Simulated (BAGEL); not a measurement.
# C4H6 (SMILES C=C[C]C): UHF/3-21G (density fitting with qzvpp-jkfit)

What is the energy change on altering one bond length of C4H6 at UHF/3-21G (density fitting with qzvpp-jkfit)? 

The calculation is run with BAGEL 1.2.2.

1 further run of the same task is left out (set aside as unsound or not needed).

### 1 The structure to begin with

The species is C4H6 (10 atoms), meant as a triplet with charge 0. As SMILES, `C=C[C]C`. The shape is that of a GFN2-xTB optimisation.

Bond lengths: C1–C2 1.376 Å, C2–C3 1.348 Å, C3–C4 1.452 Å, C1–H5 1.074 Å, C1–H6 1.074 Å, C2–H7 1.099 Å, C4–H8 1.096 Å, C4–H9 1.092 Å, C4–H10 1.096 Å. Some angles: C1–C2–C3 126.3°, C2–C3–C4 139.0°, C1–C2–H7 116.3°, C3–C2–H7 117.4°, C2–C1–H5 121.2°, C2–C1–H6 121.0°, C3–C4–H8 111.2°, C3–C4–H9 110.6°, C3–C4–H10 111.2°, H5–C1–H6 117.8°.

### 2 A single-point energy at UHF/3-21G (density fitting with qzvpp-jkfit)

The input, hf.json:

```json
{ "bagel" : [

{
  "title" : "molecule",
  "basis" : "3-21g",
  "df_basis" : "qzvpp-jkfit",
  "angstrom" : true,
  "geometry" : [
    { "atom" : "C", "xyz" : [   -1.006400,    1.745650,    0.472970 ] },
    { "atom" : "C", "xyz" : [   -0.381700,    0.731340,   -0.215300 ] },
    { "atom" : "C", "xyz" : [    0.173720,   -0.373230,    0.322500 ] },
    { "atom" : "C", "xyz" : [    0.874100,   -1.569690,   -0.109620 ] },
    { "atom" : "H", "xyz" : [   -1.422300,    2.592380,   -0.040130 ] },
    { "atom" : "H", "xyz" : [   -1.092970,    1.715490,    1.543230 ] },
    { "atom" : "H", "xyz" : [   -0.335540,    0.840500,   -1.307680 ] },
    { "atom" : "H", "xyz" : [    0.258210,   -2.163990,   -0.794020 ] },
    { "atom" : "H", "xyz" : [    1.121790,   -2.200840,    0.746980 ] },
    { "atom" : "H", "xyz" : [    1.811090,   -1.317620,   -0.618930 ] }
  ]
},
{
  "title" : "uhf",
  "charge" : 0,
  "nopen" : 2
},
{
  "title" : "print",
  "file" : "orbitals.molden",
  "orbitals" : true
}

]}
```

On the command line:

```bash
$ BAGEL_NUM_THREADS=1 BAGEL hf.json > hf.out
```

Standard output:

```text
* using 1 threads per process

  ===============================================================
  ===============================================================

  *** Geometry ***

  { "atom" : "C", "xyz" : [     -1.901820,      3.298800,      0.893784 ] },
  { "atom" : "C", "xyz" : [     -0.721308,      1.382032,     -0.406858 ] },
  { "atom" : "C", "xyz" : [      0.328283,     -0.705302,      0.609437 ] },
  { "atom" : "C", "xyz" : [      1.651810,     -2.966284,     -0.207152 ] },
  { "atom" : "H", "xyz" : [     -2.687757,      4.898888,     -0.075835 ] },
  { "atom" : "H", "xyz" : [     -2.065414,      3.241806,      2.916282 ] },
  { "atom" : "H", "xyz" : [     -0.634079,      1.588315,     -2.471157 ] },
  { "atom" : "H", "xyz" : [      0.487946,     -4.089348,     -1.500480 ] },
  { "atom" : "H", "xyz" : [      2.119876,     -4.158985,      1.411588 ] },
  { "atom" : "H", "xyz" : [      3.422464,     -2.489941,     -1.169608 ] },

  Number of auxiliary basis functions:      408

  Since a DF basis is specified, we compute 2- and 3-index integrals:
    o Being stored without compression. Storage requirement is 0.008 GB

  Number of basis functions:       48
  Number of electrons      :       30

    * METHOD: MOLECULE                             0.70

  *** Open-shell HF ***

  === Nuclear Repulsion ===
   101.6546304907

      * DIIS with orbital gradients will be used.

  === UHF iteration (3-21g) ===
      0       -153.88979487          0.03578208           0.24
      1       -153.98341347          0.01029603           0.47
      2       -154.00066098          0.00406612           0.19
      3       -154.00625838          0.00197213           0.28
      4       -154.00988215          0.00061398           0.20
      5       -154.01101349          0.00031599           0.26
      6       -154.01147373          0.00009977           0.18
      7       -154.01155507          0.00004549           0.37
      8       -154.01157727          0.00001639           0.11
      9       -154.01157978          0.00000918           0.20
     10       -154.01158030          0.00000444           0.22
     11       -154.01158041          0.00000178           0.16
     12       -154.01158042          0.00000071           0.13
     13       -154.01158042          0.00000028           0.22
     14       -154.01158042          0.00000014           0.27
     15       -154.01158042          0.00000007           0.27
     16       -154.01158042          0.00000003           0.21
     17       -154.01158042          0.00000002           0.16
     18       -154.01158042          0.00000001           0.12
    * SCF iteration converged.

    * S^2 (UHF) is 2.2372

    * Permanent dipole moment:
           (   -0.100590,     0.143298,     0.219730) a.u.

    * METHOD: UHF                                  4.80

    * METHOD: PRINT                                0.01

  ===============================================================
```

It took 6.7 s on 1 thread of Intel Xeon at 2.50GHz (Skylake/Cascade Lake), shared host.

### 3 The distorted shape, same level

The input, job.json:

```json
{ "bagel": [

{
  "title": "molecule",
  "basis": "3-21g",
  "df_basis": "qzvpp-jkfit",
  "angstrom": true,
  "geometry": [
    { "atom": "C", "xyz": [   -0.267332,    2.458810,    1.294250 ] },
    { "atom": "C", "xyz": [    0.357368,    1.444500,    0.605980 ] },
    { "atom": "C", "xyz": [    0.912788,    0.339930,    1.143780 ] },
    { "atom": "C", "xyz": [    1.613168,   -0.856530,    0.711660 ] },
    { "atom": "H", "xyz": [   -0.683232,    3.305540,    0.781150 ] },
    { "atom": "H", "xyz": [   -0.353902,    2.428650,    2.364510 ] },
    { "atom": "H", "xyz": [    0.403528,    1.553660,   -0.486400 ] },
    { "atom": "H", "xyz": [    0.258210,   -2.163990,   -0.794020 ] },
    { "atom": "H", "xyz": [    1.860858,   -1.487680,    1.568260 ] },
    { "atom": "H", "xyz": [    2.550158,   -0.604460,    0.202350 ] }
  ]
},
{
  "title": "uhf",
  "nopen": 2
},
{
  "title": "print",
  "file": "orbitals.molden",
  "orbitals": true
}

]}
```

On the command line:

```bash
$ BAGEL_NUM_THREADS=1 BAGEL job.json > job.out
```

Standard output:

```text
* using 1 threads per process

  ===============================================================
  ===============================================================

  *** Geometry ***

  { "atom" : "C", "xyz" : [     -0.505184,      4.646477,      2.445778 ] },
  { "atom" : "C", "xyz" : [      0.675328,      2.729709,      1.145136 ] },
  { "atom" : "C", "xyz" : [      1.724919,      0.642375,      2.161431 ] },
  { "atom" : "C", "xyz" : [      3.048446,     -1.618607,      1.344842 ] },
  { "atom" : "H", "xyz" : [     -1.291121,      6.246565,      1.476160 ] },
  { "atom" : "H", "xyz" : [     -0.668778,      4.589483,      4.468276 ] },
  { "atom" : "H", "xyz" : [      0.762557,      2.935992,     -0.919163 ] },
  { "atom" : "H", "xyz" : [      0.487946,     -4.089348,     -1.500480 ] },
  { "atom" : "H", "xyz" : [      3.516512,     -2.811308,      2.963582 ] },
  { "atom" : "H", "xyz" : [      4.819100,     -1.142264,      0.382386 ] },

  Number of auxiliary basis functions:      408

  Since a DF basis is specified, we compute 2- and 3-index integrals:
    o Being stored without compression. Storage requirement is 0.008 GB

  Number of basis functions:       48
  Number of electrons      :       30

    * METHOD: MOLECULE                             0.65

  *** Open-shell HF ***

  === Nuclear Repulsion ===
    98.9107606211

      * DIIS with orbital gradients will be used.

  === UHF iteration (3-21g) ===
      0       -153.73077785          0.03282086           0.32
      1       -153.83539226          0.01007963           0.22
      2       -153.86261470          0.00407895           0.21
      3       -153.87503840          0.00205098           0.19
      4       -153.88623871          0.00131567           0.20
      5       -153.89146224          0.00122561           0.16
      6       -153.89665875          0.00105917           0.22
      7       -153.90234692          0.00039532           0.09
      8       -153.90239286          0.00024873           0.33
      9       -153.90247972          0.00008484           0.22
     10       -153.90247623          0.00007236           0.10
     11       -153.90250065          0.00002178           0.18
     12       -153.90250322          0.00001150           0.33
     13       -153.90250383          0.00000393           0.32
     14       -153.90250387          0.00000194           0.16
     15       -153.90250387          0.00000061           0.20
     16       -153.90250387          0.00000025           0.25
     17       -153.90250387          0.00000011           0.13
     18       -153.90250387          0.00000006           0.27
     19       -153.90250387          0.00000004           0.21
     20       -153.90250387          0.00000002           0.25
     21       -153.90250387          0.00000001           0.28
    * SCF iteration converged.

    * S^2 (UHF) is 2.8968

    * Permanent dipole moment:
           (   -0.172316,    -0.213347,     0.023836) a.u.

    * METHOD: UHF                                  5.14

    * METHOD: PRINT                                0.02

  ===============================================================
```

Run time: 7 s. Hardware: 1 thread of Intel Xeon at 2.50GHz (Skylake/Cascade Lake), shared host.

### 4 Outcome

Level: UHF/3-21G (density fitting with qzvpp-jkfit).

| quantity | value |
| --- | --- |
| first shape: total energy | -154.01158 Eh |
| first shape: dipole moment | 0.71 D |
| first shape: ⟨S²⟩ | 2.237 |
| distorted shape: total energy | -153.90250 Eh |
| distorted shape: dipole moment | 0.70 D |
| distorted shape: ⟨S²⟩ | 2.897 |
| energy change with the C4–H8 bond stretched from 1.096 to 2.411 Å | 2.968 eV |

What this shows: With the C4–H8 bond stretched from 1.096 to 2.411 Å the energy rises by 2.97 eV (68 kcal/mol). The first shape isn't relaxed at this level, so the change isn't measured from a minimum. ⟨S²⟩ (first shape) is 2.24 where a pure triplet has 2.00: the reference is spin-contaminated. ⟨S²⟩ (distorted shape) is 2.90 where a pure triplet has 2.00: the reference is spin-contaminated.
